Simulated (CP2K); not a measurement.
# MNDO run of C4H4N2 (pyridazine)

Aim: the energy difference between two shapes of C4H4N2 (pyridazine) at MNDO, from 2 runs. 

The results are computed with CP2K 2026.2.

4 further runs of the same task are left out: 3 that didn't finish, 1 set aside as unsound or not needed.

## Step 1: The system as given

C4H4N2 has 10 atoms, charge 0, and is taken as a singlet. SMILES: `c1ccnnc1`. The coordinates come from a GFN2-xTB relaxation.

Bond lengths: C1–C2 1.381 Å, C2–C3 1.394 Å, C3–N4 1.319 Å, N4–N5 1.299 Å, C1–C6 1.394 Å, N5–C6 1.318 Å, C1–H7 1.080 Å, C2–H8 1.080 Å, C3–H9 1.081 Å, C6–H10 1.081 Å. Some angles: C1–C2–C3 116.7°, C2–C1–C6 116.7°, C2–C3–N4 122.8°, C3–N4–N5 120.4°, N4–N5–C6 120.4°, C1–C6–N5 122.8°, C1–C2–H8 122.0°, C3–C2–H8 121.2°, C2–C1–H7 122.0°, C6–C1–H7 121.2°. A long bond or contact: C3–C6 2.635 Å.

## Step 2: Energy and gradient at MNDO

Contents of molecule.xyz:

```xyz
10

C      0.806100    -0.301230    -0.627040
C      0.096520    -1.010260     0.321630
C     -0.918700    -0.324890     0.987250
N     -1.208690     0.937980     0.742060
N     -0.541480     1.604820    -0.150310
C      0.434480     1.028150    -0.823520
H      1.610980    -0.747110    -1.191890
H      0.311210    -2.045190     0.542440
H     -1.526810    -0.801040     1.743320
H      0.936390     1.658770    -1.543940
```

Contents of gas.inp:

```
&GLOBAL
 PROJECT_NAME gas
 RUN_TYPE ENERGY_FORCE
 PRINT_LEVEL MEDIUM
&END GLOBAL

&FORCE_EVAL
 METHOD QS
 &DFT
  CHARGE 0
  MULTIPLICITY 1
  &QS
   METHOD MNDO
   EPS_DEFAULT 1.0E-10
   &SE
    &COULOMB
     CUTOFF [angstrom] 50
     RC_RANGE [angstrom] 0
    &END COULOMB
    &EXCHANGE
     CUTOFF [angstrom] 50
     RC_RANGE [angstrom] 0
    &END EXCHANGE
   &END SE
  &END QS
  &POISSON
   PERIODIC NONE
   POISSON_SOLVER ANALYTIC
  &END POISSON
  &SCF
   SCF_GUESS ATOMIC
   EPS_SCF 1.0E-06
   MAX_SCF 50
   &OT ON
    MINIMIZER DIIS
    PRECONDITIONER FULL_SINGLE_INVERSE
   &END OT
   &OUTER_SCF
    EPS_SCF 1.0E-06
    MAX_SCF 5
   &END OUTER_SCF
  &END SCF
  &PRINT
   &MOMENTS
    PERIODIC F
    REFERENCE COM
    MAX_MOMENT 1
   &END MOMENTS
   &MO_CUBES
    NLUMO 3
    NHOMO -1
    WRITE_CUBE F
   &END MO_CUBES
   &HIRSHFELD OFF
   &END HIRSHFELD
  &END PRINT
 &END DFT
 &SUBSYS
  &CELL
   ABC [angstrom] 13.1 13.7 13.3
   PERIODIC NONE
  &END CELL
  &TOPOLOGY
   COORD_FILE_NAME molecule.xyz
   COORD_FILE_FORMAT XYZ
   &CENTER_COORDINATES
   &END CENTER_COORDINATES
  &END TOPOLOGY
 &END SUBSYS
 &PRINT
  &FORCES ON
  &END FORCES
 &END PRINT
&END FORCE_EVAL
```

Command:

```bash
$ OMP_NUM_THREADS=1 cp2k.psmp gas.inp > gas.out
```

Output:

```text
CP2K| version string:                                       CP2K version 2026.2
[...]
 GLOBAL| Method name                                                        CP2K
[...]
 GLOBAL| Run type                                                   ENERGY_FORCE
[...]
                             - Atoms:                                         10
[...]
                             - Spherical basis functions:                     28
[...]
 Number of electrons:                                                         30
[...]
     1 OT DIIS     0.80E-01    0.0     0.31515721       -28.1085607221 -2.81E+01
[...]
    21 OT DIIS     0.80E-01    0.0     0.00000088       -36.0568766431 -7.31E-11
  *** SCF run converged in    21 steps ***
  Core-core repulsion energy [eV]:                           2487.48423048048835
  Core Hamiltonian energy [eV]:                             -1542.81338714213825
  Two-electron integral energy [eV]:                        -3851.65670868216239
  Electronic energy [eV]:                                   -3468.64174148321945
  Total energy [eV]:                                         -981.15751100273098
  Atomic reference energy [eV]:                               983.23960704727085
  Heat of formation [kcal/mol]:                                48.01427922988131
[...]
 SE_DIPOLE| Moment [Debye]         -2.10876291       3.06368728       0.71286855
 SE_DIPOLE| Derivative [a.u.]       0.00000000       0.00000000       0.00000000
 *** WARNING in qs_scf_post_se.F:140 :: Printing of MO cube files not ***
 *** implemented for Semi-Empirical method.                           ***
 ENERGY| Total FORCE_EVAL ( QS ) energy [hartree]            -36.056876643130039
 FORCES| Atomic forces [hartree/bohr]
 FORCES|   Atom     x               y               z               |f|
 FORCES|      1  1.29997482E-02 -2.20493060E-02 -3.02206070E-03   2.57739829E-02
 FORCES|      2  1.57060654E-02 -1.96755008E-02 -6.59976113E-03   2.60261920E-02
 FORCES|      3 -1.24400653E-02 -2.84227696E-02  2.27198430E-02   3.84551729E-02
 FORCES|      4 -8.60640515E-03  5.40552440E-02 -1.39698123E-02   5.64906654E-02
 FORCES|      5 -4.27715887E-02  2.03723850E-02  3.14371048E-02   5.68571405E-02
 FORCES|      6  2.60394171E-02  9.05889672E-03 -2.75302349E-02   3.89618877E-02
 FORCES|      7  6.39813483E-03 -3.45979607E-03 -4.63283615E-03   8.62377464E-03
 FORCES|      8  1.64759408E-03 -8.19218575E-03  1.85503972E-03   8.55965221E-03
 FORCES|      9 -6.85990142E-03 -8.29818130E-03  9.93795305E-03   1.46519955E-02
 FORCES|     10  7.88700092E-03  6.61121373E-03 -1.01952353E-02   1.44863989E-02
 FORCES| Sum     1.52655666E-15  1.11022302E-16  1.38777878E-16
 FORCES| Total atomic force                                       1.53686710E-15
[...]
```

Run time: 1.9 s. Hardware: 1 thread of Intel Xeon Platinum 8259CL at 2.50GHz (Skylake/Cascade Lake), shared host; peak memory 0.18 GiB.

## Step 3: The distorted shape

molecule.xyz: that of step 2 with these lines changed.

```diff
@@ -2,3 +2,3 @@
 
-C      0.806100    -0.301230    -0.627040
+C      0.936154    -0.766466    -0.558279
 C      0.096520    -1.010260     0.321630
```

Contents of qs.inp:

```
&GLOBAL
    PROJECT_NAME qs
    RUN_TYPE ENERGY_FORCE
    PRINT_LEVEL MEDIUM
&END

&FORCE_EVAL
    METHOD QS
    &DFT
        CHARGE 0
        MULTIPLICITY 1
        ! Quickstep
        &QS
            METHOD MNDO
            EPS_DEFAULT 1.0E-10
            &SE
                &COULOMB
                    CUTOFF [angstrom] 50
                    RC_RANGE [angstrom] 0
                &END
                &EXCHANGE
                    CUTOFF [angstrom] 50
                    RC_RANGE [angstrom] 0
                &END
            &END
        &END
        &POISSON
            PERIODIC NONE
            POISSON_SOLVER ANALYTIC
        &END
        &SCF
            SCF_GUESS ATOMIC
            EPS_SCF 1.0E-06
            MAX_SCF 50
            &OT ON
                MINIMIZER DIIS
                PRECONDITIONER FULL_SINGLE_INVERSE
            &END
            &OUTER_SCF
                EPS_SCF 1.0E-06
                MAX_SCF 5
            &END
        &END
        &PRINT
            &MOMENTS
                PERIODIC F
                REFERENCE COM
                MAX_MOMENT 1
            &END
            &MO_CUBES
                NLUMO 3
                NHOMO -1
                WRITE_CUBE F
            &END
            &HIRSHFELD OFF
            &END
        &END
    &END
    &SUBSYS
        &CELL
            ABC [angstrom] 13.1 13.7 13.3
            PERIODIC NONE
        &END
        &TOPOLOGY
            COORD_FILE_NAME molecule.xyz
            COORD_FILE_FORMAT XYZ
            &CENTER_COORDINATES
            &END
        &END
    &END
    &PRINT
        &FORCES ON
        &END
    &END
&END
```

Command:

```bash
$ OMP_NUM_THREADS=1 cp2k.psmp qs.inp > qs.out
```

Output:

```text
CP2K| version string:                                       CP2K version 2026.2
[...]
 GLOBAL| Method name                                                        CP2K
[...]
 GLOBAL| Run type                                                   ENERGY_FORCE
[...]
                             - Atoms:                                         10
[...]
                             - Spherical basis functions:                     28
[...]
 Number of electrons:                                                         30
[...]
     1 OT DIIS     0.80E-01    0.0     0.32202105       -28.0401307475 -2.80E+01
[...]
    17 OT DIIS     0.80E-01    0.0     0.00000080       -35.8909992988 -1.13E-10
  *** SCF run converged in    17 steps ***
  Core-core repulsion energy [eV]:                           2450.49325554097913
  Core Hamiltonian energy [eV]:                             -1541.53485347994047
  Two-electron integral energy [eV]:                        -3771.20432195484682
  Electronic energy [eV]:                                   -3427.13701445736433
  Total energy [eV]:                                         -976.64375891638474
  Atomic reference energy [eV]:                               983.23960704727085
  Heat of formation [kcal/mol]:                               152.10388336540407
[...]
 SE_DIPOLE| Moment [Debye]         -2.49983654       3.17717531       1.02926159
 SE_DIPOLE| Derivative [a.u.]       0.00000000       0.00000000       0.00000000
 *** WARNING in qs_scf_post_se.F:140 :: Printing of MO cube files not ***
 *** implemented for Semi-Empirical method.                           ***
 ENERGY| Total FORCE_EVAL ( QS ) energy [hartree]            -35.890999298885781
 FORCES| Atomic forces [hartree/bohr]
 FORCES|   Atom     x               y               z               |f|
 FORCES|      1 -5.85045523E-02  2.33027051E-01 -4.06907749E-02   2.43680382E-01
 FORCES|      2 -3.58917117E-02 -1.16101797E-01  8.06685289E-02   1.45860391E-01
 FORCES|      3 -3.49993011E-02  3.09661432E-02  1.95213635E-02   5.06452045E-02
 FORCES|      4 -2.39098490E-02 -3.22759846E-03  2.35676064E-02   3.37272937E-02
 FORCES|      5  2.97723145E-02  3.77006433E-05 -2.77132868E-02   4.06745424E-02
 FORCES|      6  1.45720049E-02 -5.68783609E-02  9.98620114E-03   5.95585047E-02
 FORCES|      7  1.20973486E-01 -3.29488564E-02 -9.88856891E-02   1.59682783E-01
 FORCES|      8 -1.75705065E-02 -3.69343519E-02  3.13944003E-02   5.15604250E-02
 FORCES|      9 -5.02283697E-03 -9.59981202E-03  8.75466032E-03   1.39294422E-02
 FORCES|     10  1.05809519E-02 -8.34011860E-03 -6.60300970E-03   1.50037948E-02
 FORCES| Sum    -8.32667268E-16 -1.69309011E-15  1.02695630E-15
 FORCES| Total atomic force                                       2.14814528E-15
[...]
```

It took 1.9 s on 1 thread of Intel Xeon Platinum 8259CL at 2.50GHz (Skylake/Cascade Lake), shared host; peak memory 0.19 GiB.

## Step 4: Summary of results

Level: MNDO.

| quantity | value |
| --- | --- |
| first shape: total energy | -36.05688 Eh |
| first shape: dipole moment | 3.79 D |
| first shape: heat of formation at this unrelaxed shape | 48.0 kcal/mol |
| first shape: largest force on an atom | 2.924 eV/Å |
| distorted shape: total energy | -35.89100 Eh |
| distorted shape: dipole moment | 4.17 D |
| distorted shape: heat of formation at this unrelaxed shape | 152.1 kcal/mol |
| distorted shape: largest force on an atom | 12.531 eV/Å |
| energy change with the atoms displaced | 4.514 eV |

In words: With the atoms displaced the energy rises by 4.51 eV (436 kJ/mol). The first shape isn't relaxed at this level, so the change isn't measured from a minimum. The largest force (first shape) is 2.92 eV/Å: the shape isn't a stationary point for this species at this level.
